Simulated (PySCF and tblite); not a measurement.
Values are calculated unless marked as measured or tabulated.
C₃H₇F, numbered as in [CH3:1][CH2:2][CH2:3][F:4]. The ensemble was built from 60 distance-geometry starts (ETKDG and KDG, MMFF94s, GFN2-xTB) and rests on PBE0-D3(BJ)/def2-SVP geometries. Weights use PBE0-D3(BJ)/pcSseg-1 (IEF-PCM, chloroform) energies plus GFN2-xTB zero-point and thermal terms (modes under about 50 cm⁻¹ blended into free rotors). Symmetry numbers and mirror images are counted. Conformers within 1.5 kcal/mol (GFN2-xTB free energy) were kept, 5 at most. GIAO shieldings: PBE0/pcSseg-1 (IEF-PCM, chloroform). Shifts are against TMS (¹H), TMS (¹³C), CFCl3 (¹⁹F) at the same level. Run with PySCF (density fitting) and tblite.

Torsions listed: C1–C2–C3–F4. Of a mirror pair one member is shown.

```
conformer  shape  point group  mirror pair  ΔE(DFT)  Δ(G−E) at 220 K  δ F4 (ppm)
        1   -61°           C1          yes     0.00             0.00      -249.1
        2   180°           Cs           no     0.43            -0.05      -238.1
```

Energies in kcal/mol; the thermal term leaves out symmetry numbers and mirror images.

Task: Work out the weights at 220 K and the ¹⁹F shift of F4 under fast exchange.

Result: RT = 0.437 kcal/mol. Each conformer gets RT ln(σ/g), with σ the rotational symmetry number and g = 2 for a mirror pair: 1: σ = 1, g = 2, G = 0.00 + 0.00 − 0.30 = -0.30, 0.00 above the lowest, exp(−ΔG/RT) = 1.000; 2: σ = 1, g = 1, G = 0.43 − 0.05 + 0.00 = 0.38, 0.68 above the lowest, exp(−ΔG/RT) = 0.210. The sum is 1.210, so the weights are 82.7, 17.3 %. The averaged shift is -247.2 ppm. At 298.15 K it is -246.8 ppm. At 298.15 K the leading conformer alone gives -249.1 ppm and bare DFT energies give -245.5 ppm.

Unscaled ¹⁹F shifts at such levels can be off by tens of ppm; differences between conformers or isomers are more reliable.

Cost: the run behind this (11 atoms in its input) took 38 s of wall time on one thread of Arm Neoverse V1. The host was shared with other jobs.
